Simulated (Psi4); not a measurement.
**CAM-B3LYP/def2-SVP run of C3H5NO (methoxyacetonitrile)**

Aim: the energy change on altering one bond length of C3H5NO (methoxyacetonitrile) at CAM-B3LYP/def2-SVP, from 2 runs. Input form: a Python script.

The calculation is run with Psi4 1.11.

1 further run of the same task is left out (set aside as unsound or not needed).

## 1. The molecule

C3H5NO has 10 atoms, charge 0, and is taken as a singlet. SMILES: `COCC#N`. Geometry: relaxed at PBE0-D4/def2-TZVP. This is one conformer, not always the lowest.

Bond lengths: C1–O2 1.410 Å, O2–C3 1.392 Å, C3–C4 1.471 Å, C4–N5 1.149 Å, C1–H6 1.089 Å, C1–H7 1.096 Å, C1–H8 1.098 Å, C3–H9 1.092 Å, C3–H10 1.100 Å. Some angles: C1–O2–C3 113.3°, O2–C3–C4 113.0°, C3–C4–N5 179.1°, O2–C1–H6 106.8°, O2–C1–H7 111.5°, O2–C1–H8 111.1°, O2–C3–H9 107.5°, O2–C3–H10 111.9°, C4–C3–H9 108.5°, C4–C3–H10 107.8°.

## 2. Energy and forces at CAM-B3LYP/def2-SVP

Contents of c3h5no.xyz:

```xyz
10
C3H5NO
C     -1.341100     0.199110     0.152100
O     -0.473260    -0.302690    -0.840000
C      0.797320    -0.604320    -0.357810
C      1.540660     0.584770     0.085690
N      2.106760     1.520210     0.439110
H     -2.304540     0.364860    -0.326950
H     -0.975200     1.147050     0.563190
H     -1.463610    -0.521860     0.970710
H      1.353170    -1.076370    -1.170700
H      0.759830    -1.310760     0.484670
```

Contents of job.py:

```python
import psi4

psi4.set_memory(2200000000)
psi4.set_num_threads(1)
psi4.set_output_file('c3h5no.out', False)

with open('c3h5no.xyz') as f:
    atoms = ''.join(f.readlines()[2:])
mol = psi4.geometry('0 1\n' + atoms + 'symmetry c1')

options = {'basis': 'def2-SVP', 'puream': True, 'e_convergence': 1e-09, 'd_convergence': 1e-08, 'scf_type': 'pk', 'dft_radial_points': 99, 'dft_spherical_points': 590}
psi4.set_options(options)

energy_value, wavefunction = psi4.gradient('cam-b3lyp', molecule=mol, return_wfn=True)
print('gradient / Eh bohr^-1')
print(energy_value.np.round(6))
print(f'energy = {wavefunction.energy():.10f} Eh')
```

On the command line:

```console
$ python job.py
```

c3h5no.out:

```text
[...]
  Running in c1 symmetry.
[...]
  Nuclear repulsion =  160.882146467237931
[...]
  Multiplicity = 1
[...]
  Nalpha       = 19
  Nbeta        = 19
[...]
    Number of basis functions: 95
[...]
   @RKS iter   1:  -246.77377123783572   -6.24341e-01   6.40766e-03 DIIS/ADIIS
[...]
   @RKS iter  12:  -246.95575853016945   -3.41061e-12   3.67919e-09 DIIS
[...]
    Orbital Energies [Eh]
    ---------------------
    Doubly Occupied:
       1A    -19.235126     2A    -14.409388     3A    -10.362160
       4A    -10.318609     5A    -10.304856     6A     -1.141926
       7A     -0.987204     8A     -0.849172     9A     -0.757005
      10A     -0.618196    11A     -0.589163    12A     -0.586377
      13A     -0.512122    14A     -0.485447    15A     -0.441002
      16A     -0.427676    17A     -0.412913    18A     -0.394778
      19A     -0.357383
[...]
  @RKS Final Energy:  -246.95575853016945
   => Energetics <=
    Nuclear Repulsion Energy =            160.8821464672379307
    One-Electron Energy =                -652.6462596462545207
    Two-Electron Energy =                 269.1726398630067365
    DFT Exchange-Correlation Energy =     -24.3642852141595831
    Empirical Dispersion Energy =           0.0000000000000000
    VV10 Nonlocal Energy =                  0.0000000000000000
    Total Energy =                       -246.9557585301694473
[...]
 Multipole Moments:
 ------------------------------------------------------------------------------------
     Multipole            Electronic (a.u.)      Nuclear  (a.u.)        Total (a.u.)
 ------------------------------------------------------------------------------------
 L = 1.  Multiply by 2.5417464519 to convert [e a0] to [Debye]
 Dipole X            :          3.8724725           -4.5366545           -0.6641819
 Dipole Y            :          1.4816024           -2.4505091           -0.9689067
 Dipole Z            :         -0.9043300            1.0244646            0.1201346
 Magnitude           :                                                    1.1808261
[...]
  -Total Gradient:
     Atom            X                  Y                   Z
    ------   -----------------  -----------------  -----------------
       1       -0.004107723884     0.003391285814     0.007436345572
       2       -0.000679652867    -0.000569210775    -0.003981771671
       3        0.006761510904    -0.001959240960     0.003225348122
       4       -0.000538981591     0.002950143214     0.001322451254
       5       -0.003675142562    -0.006895516327    -0.002626943811
       6        0.005563258516    -0.001268076963     0.001610605239
       7       -0.001167322416    -0.004603197087    -0.002495935187
       8        0.001053128282     0.003061461102    -0.004296950159
       9       -0.003020006913     0.002440690685     0.003384564126
      10       -0.000183916741     0.003450003157    -0.003578913531
[...]
```

Standard output:

```text
gradient / Eh bohr^-1
[[-0.004108  0.003391  0.007436]
 [-0.00068  -0.000569 -0.003982]
 [ 0.006762 -0.001959  0.003225]
 [-0.000539  0.00295   0.001322]
 [-0.003675 -0.006896 -0.002627]
 [ 0.005563 -0.001268  0.001611]
 [-0.001167 -0.004603 -0.002496]
 [ 0.001053  0.003061 -0.004297]
 [-0.00302   0.002441  0.003385]
 [-0.000184  0.00345  -0.003579]]
energy = -246.9557585302 Eh
```

Wall time 25 s (1 thread of Intel Xeon 6975P-C (Granite Rapids), shared host); peak memory 1.1 GiB.

## 3. The distorted shape at the same level

Contents of job.py:

```python
import psi4

psi4.set_memory(2200000000)
psi4.set_num_threads(1)
psi4.set_output_file('psi4.out', False)

mol = psi4.geometry("""
C     -1.424494     0.269932     0.274058
O     -0.556654    -0.231868    -0.718042
C      0.713926    -0.533498    -0.235852
C      1.457266     0.655592     0.207648
N      2.023366     1.591032     0.561068
H     -2.387934     0.435682    -0.204992
H     -1.058594     1.217872     0.685148
H     -1.547004    -0.451038     1.092668
H      1.353170    -1.076370    -1.170700
H      0.676436    -1.239938     0.606628
symmetry c1
no_reorient
no_com
""")

psi4.set_options({
    'basis': 'def2-SVP',
    'puream': True,
    'e_convergence': 1e-09,
    'd_convergence': 1e-08,
    'scf_type': 'pk',
    'dft_radial_points': 99,
    'dft_spherical_points': 590,
})

e, wfn = psi4.gradient('CAM-B3LYP', return_wfn=True)
psi4.oeprop(wfn, 'DIPOLE', 'WIBERG_LOWDIN_INDICES', 'MAYER_INDICES')
print('gradient / Eh bohr^-1')
print(e.np.round(6))
print(f'energy = {wfn.energy():.10f} Eh')
```

On the command line:

```console
$ python job.py
```

psi4.out (excerpt; [...] marks lines left out):

```text
[...]
  Running in c1 symmetry.
[...]
  Nuclear repulsion =  160.177093871914536
[...]
  Multiplicity = 1
[...]
  Nalpha       = 19
  Nbeta        = 19
[...]
    Number of basis functions: 95
[...]
   @RKS iter   1:  -246.75572294459332   -6.72046e-01   6.47910e-03 DIIS/ADIIS
[...]
   @RKS iter  12:  -246.94446012616487   -7.38964e-12   6.24758e-09 DIIS
[...]
  @RKS Final Energy:  -246.94446012616487
   => Energetics <=
    Nuclear Repulsion Energy =            160.1770938719145363
    One-Electron Energy =                -651.2727701231071933
    Two-Electron Energy =                 268.4754239752290346
    DFT Exchange-Correlation Energy =     -24.3242078502012227
    Empirical Dispersion Energy =           0.0000000000000000
    VV10 Nonlocal Energy =                  0.0000000000000000
    Total Energy =                       -246.9444601261648700
[...]
  -Total Gradient:
     Atom            X                  Y                   Z
    ------   -----------------  -----------------  -----------------
       1       -0.004168947049     0.003313368129     0.006484022087
       2       -0.004534898111     0.000748806811    -0.002877708799
       3       -0.024596320996     0.024424977607     0.052240153009
       4       -0.000147352550     0.005705636706     0.003919713166
       5       -0.003915160906    -0.007406280196    -0.002946488254
       6        0.005465725197    -0.001185347678     0.001730386700
       7       -0.001128037127    -0.004577369905    -0.002462633512
       8        0.001096424674     0.003033367549    -0.004298983525
       9        0.033051596574    -0.028513563729    -0.050071242808
      10       -0.001117390284     0.004456071307    -0.001718130478
[...]
 Multipole Moments:
 ------------------------------------------------------------------------------------
     Multipole            Electronic (a.u.)      Nuclear  (a.u.)        Total (a.u.)
 ------------------------------------------------------------------------------------
 L = 1.  Multiply by 2.5417464519 to convert [e a0] to [Debye]
 Dipole X            :        -21.8955348           21.2151842           -0.6803506
 Dipole Y            :        -20.8370510           19.8811358           -0.9559152
 Dipole Z            :         -1.1340075            1.2604776            0.1264700
 Magnitude           :                                                    1.1801040
[...]
```

Standard output:

```text
gradient / Eh bohr^-1
[[-0.004169  0.003313  0.006484]
 [-0.004535  0.000749 -0.002878]
 [-0.024596  0.024425  0.05224 ]
 [-0.000147  0.005706  0.00392 ]
 [-0.003915 -0.007406 -0.002946]
 [ 0.005466 -0.001185  0.00173 ]
 [-0.001128 -0.004577 -0.002463]
 [ 0.001096  0.003033 -0.004299]
 [ 0.033052 -0.028514 -0.050071]
 [-0.001117  0.004456 -0.001718]]
energy = -246.9444601262 Eh
```


## 4. What came out

Level: CAM-B3LYP/def2-SVP.

| quantity | value |
| --- | --- |
| first shape: total energy | -246.95576 Eh |
| first shape: dipole moment | 3.00 D |
| first shape: HOMO energy | -9.72 eV |
| first shape: LUMO energy | 1.60 eV |
| first shape: HOMO–LUMO gap | 11.33 eV |
| first shape: largest force on an atom | 0.470 eV/Å |
| distorted shape: total energy | -246.94446 Eh |
| distorted shape: dipole moment | 3.00 D |
| distorted shape: HOMO energy | -9.75 eV |
| distorted shape: LUMO energy | 1.44 eV |
| distorted shape: HOMO–LUMO gap | 11.19 eV |
| distorted shape: largest force on an atom | 3.416 eV/Å |
| energy change with the C3–H9 bond stretched from 1.092 to 1.256 Å | 0.307 eV |

What this shows: With the C3–H9 bond stretched from 1.092 to 1.256 Å the energy rises by 0.31 eV (29.7 kJ/mol). The first shape isn't relaxed at this level, so the change isn't measured from a minimum. The largest force (first shape) is 0.47 eV/Å: the shape isn't a stationary point for this species at this level.
